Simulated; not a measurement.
Question: Name a neutral molecule of C, F, N and H with HOMO energy (PBE0/def2-TZVPP) between -6.40 and -6.10 eV and HOMO energy (B3LYP/def2-TZVPP) between -6.30 and -6.00 eV (PBE0-D4/def2-TZVP geometry).

Answer: `C=C=C(N)F` (-6.34 eV, -6.15 eV); `C=CNCF` (-6.39 eV, -6.19 eV); `C=C(N)CF` (-6.29 eV, -6.09 eV); `C=C1NC(F)N1` (-6.33 eV, -6.13 eV). Other molecules can fit too; these were computed, each in one conformer that needn't be the lowest.

B3LYP here is the variant with VWN-RPA as its local correlation; programs differ in this.

Wall-clock time of a run on species here: PBE0-D4/def2-TZVP vibrational analysis, 2.5 min. It ran on 2 threads of Arm Neoverse V1. Shared host; development build.
